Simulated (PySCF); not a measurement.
## Static response to an electric field

Compound: C5H10O.
Structure used (PBE0-D3(BJ)/def2-SVP), in Å, numbered top down from 1:
```
atom  x, y, z in Å
C1     2.237   -0.676    0.448
C2     1.453    0.115    1.190
O3     0.242    0.615    0.906
C4    -0.381    0.285   -0.330
C5    -1.393    1.379   -0.601
C6    -1.011   -1.096   -0.259
H7     1.962   -1.054   -0.538
H8     3.211   -0.964    0.845
H9     1.776    0.458    2.179
H10    0.389    0.304   -1.124
H11   -2.149    1.405    0.199
H12   -0.900    2.360   -0.640
H13   -1.904    1.204   -1.559
H14   -1.495   -1.348   -1.214
H15   -0.263   -1.869   -0.037
H16   -1.774   -1.118    0.534
```

Level: CAM-B3LYP/def2-SVPD (PySCF), static field, nuclei fixed, core orbitals frozen in the response. The polarisability tensor in these axes (au):

```
x   75.87 -7.45  3.73
y   -7.45 64.25  2.05
z    3.73  2.05 61.79
```

Problem. Give the principal values, the mean and the anisotropy Δα = √{½[(α1 − α2)² + (α2 − α3)² + (α1 − α3)²]}.

Solution. Principal values 57.55, 64.50 and 79.85 au; mean 67.30 au = 9.97 Å³ = 11.10 × 10⁻⁴⁰ C²·m²/J; Δα = 19.76 au (29 % of the mean).

Problem. What is the dipole moment, and where does it point?

Solution. (-0.51, -0.31, -0.93) D, 1.10 D in size, pointing from the negative to the positive side. Measured along this direction, the outermost atoms are H9 at the negative end and H14 at the positive end.

Problem. Give the eigenvalues of the traceless quadrupole moment Θ = ½Σq(3rr − r²1), origin at the centre of nuclear charge.

Solution. -2.48, -1.11, 3.59 D·Å. The values depend on the origin, since the dipole doesn't vanish. The electronic extent ⟨r²⟩ about the same centre is 676 bohr², a root-mean-square distance of 1.99 Å for the 48 electrons.

Problem. How large is μ²/3kT at 273 K beside α?

Solution. In Gaussian units μ²/3kT = 10.69 Å³ against 9.97 Å³, a ratio of 1.07; the Debye molar polarisation (4π/3)N_A(α + μ²/3kT) is 52.1 cm³/mol, leaving out the vibrational part.

Problem. Sum over states: ᾱ = Σ f/ω², ω in Eh. What share falls to these 10 lowest TDDFT singlets (eV, f)? 6.49, 0.0321; 6.82, 0.1305; 7.00, 0.1197; 7.43, 0.0118; 7.83, 0.0332; 8.26, 0.0070; 8.48, 0.0119; 8.57, 0.0033; 8.63, 0.0154; 8.76, 0.0082.

Solution. They add up to 5.48 au, 8.1 % of the 67.30 au; the largest single term is 2.08 au, from the state at 6.82 eV. Terms in order: 0.56, 2.08, 1.81, 0.16, 0.40, 0.08, 0.12, 0.03, 0.15, 0.08 au. Higher excitations give the rest. The strengths listed sum to 0.373.

Problem. What molar refraction does this α imply?

Solution. Lorentz–Lorenz: R = (4π/3)N_A α = 2.5225 cm³/(mol·Å³) × 9.97 Å³ = 25.2 cm³/mol, in the limit of long wavelengths.

Geometry: PBE0-D3(BJ)/def2-SVP, one conformer, isolated molecule.

The TDDFT CAM-B3LYP/def2-SVPD run behind this (16 atoms in its input) needed 46 s of wall time on one thread (processor not recorded).
